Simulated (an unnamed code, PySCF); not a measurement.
Cohesive energy (eV/atom) of solids drawn from the class of elemental solids other than molecular ones, at two levels: PBE (unnamed code, PySCF; the runs differ in potentials, basis or settings), and r²SCAN in the unnamed code (PAW).

```json
[
 {"solid": "hcp Ti", "PBE": "5.28", "r²SCAN": "4.67", "shift (eV/atom)": "-0.61"},
 {"solid": "hcp Re", "PBE": "7.84", "r²SCAN": "7.54", "shift (eV/atom)": "-0.30"},
 {"solid": "hcp Zr", "PBE": "6.20", "r²SCAN": "5.68", "shift (eV/atom)": "-0.52"},
 {"solid": "bcc K", "PBE": "0.87", "r²SCAN": "0.85", "shift (eV/atom)": "-0.02"},
 {"solid": "fcc Ni", "PBE": "4.76", "r²SCAN": "4.65", "shift (eV/atom)": "-0.11"},
 {"solid": "bcc Rb", "PBE": "0.77", "r²SCAN": "0.75", "shift (eV/atom)": "-0.02"},
 {"solid": "fcc Cu", "PBE": "3.52", "r²SCAN": "3.89", "shift (eV/atom)": "+0.37"},
 {"solid": "hcp Co", "PBE": "5.02", "r²SCAN": "4.70", "shift (eV/atom)": "-0.32"},
 {"solid": "hcp Be", "PBE": "3.73", "r²SCAN": "3.80", "shift (eV/atom)": "+0.07"},
 {"solid": "diamond-structure Si", "PBE": "4.49", "r²SCAN": "4.67", "shift (eV/atom)": "+0.18"}
]
```

The shifts run from -0.61 eV/atom to +0.37 eV/atom, with a median of -0.06 eV/atom.

Over all 10 rows r²SCAN is the larger in 3.

The unnamed code's runs of these crystals have no spin polarisation, but for fcc Ni, hcp Co. Meta-GGA and hybrid levels favour moments, which can bear on hcp Ti, fcc Ni, hcp Co.

Density-functional runs with spin start from parallel moments for fcc Ni, parallel moments for hcp Co.

Spin–orbit coupling is left out, also for the solids with elements from indium on (hcp Re); its size isn't shown.

Free atoms are spin-polarised, in the lowest state found; at levels without +SOC their spin–orbit coupling is left out. The solid named is at each level's own relaxed cell; a reference phase can be a single point on another level's cell. The unnamed code's density-functional and Hartree–Fock values are scalar-relativistic unless marked +SOC, with PAW data made under PBE.
